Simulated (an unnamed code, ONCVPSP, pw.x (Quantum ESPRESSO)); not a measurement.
**From atom to crystal: ONCV potential for Ra**

| Quantity | Value |
| --- | --- |
| Element | radium (Ra) |
| Generator | ONCVPSP 4.0.1.1 (patched build) |
| Type | optimised norm-conserving Vanderbilt (ONCV) |
| Functional | PBE |
| Relativity | scalar-relativistic |
| Frozen core | [Xe] 4f14 5d10 |
| Valence charge | 10 |
| Reference configuration | 6s2 6p6 7s2 |
| Partial waves | 6s+7s: rc 3.25 bohr, ncon 5, nbas 8, qcut 4.9 1/bohr, 2 projectors; 6p: rc 3.00 bohr, ncon 3, nbas 7, qcut 5.3 1/bohr, 2 projectors, debl 3 Ha; d scattering state at 0.03 Ha: rc 2.70 bohr, ncon 5, nbas 8, qcut 4.2 1/bohr, 2 projectors, debl 2.1 Ha |
| Local potential | polynomial inside 2.40 bohr (lpopt 5, dvloc0 6 Ha) |
| Core correction | Teter function, fcfact 3.5, rcfact 1.55 |

In the d channel the program set the typed energies aside and used 0.050, 2.150 Ha.

Crystal test: fcc Ra in pw.x 7.5, no spin, 9³ k-points, Fermi–Dirac smearing 0.01 Ry, cutoffs 50/200 Ry. The reference is all-electron LAPW (unnamed code) with the same functional, mesh and smearing; V0 and B0 come from Birch–Murnaghan fits to the pressures at five volumes. Errors are pseudo minus all-electron; Δ is the rms difference of the E(V) curves that follow from these fits, minima aligned, over ±6 % about the mean V0. Mesh and smearing are coarse, so the numbers serve the comparison and aren't converged zero-temperature values; the lattice is a test structure that the element need not adopt.

The all-electron pressure does not pass through zero within these volumes, so pressures are compared.

Task: How far does the potential miss the all-electron equation of state?

Result: mean pressure error (GPa): +0.10.

```tsv
V (Å³/atom)	P all-electron (GPa)	P pseudo (GPa)
64.820	0.85	0.98
66.526	0.60	0.72
68.232	0.38	0.49
69.938	0.19	0.28
71.644	0.01	0.08
```

Task: At the middle volume, how do free energy and pressure move when the wave cutoff is lowered (ecutrho kept at four times it)?

Result:

```tsv
cutoff (Ry)	shift of F (meV/atom)	shift of P (GPa)
22	+2.3	-0.06
30	+0.1	+0.00
40	+0.0	+0.00
```

The run at the middle volume (35 k-points, 7 iterations) took about 26 s on one core of a shared host (Neoverse-N1, 64 threads, 124 GiB, load 53).
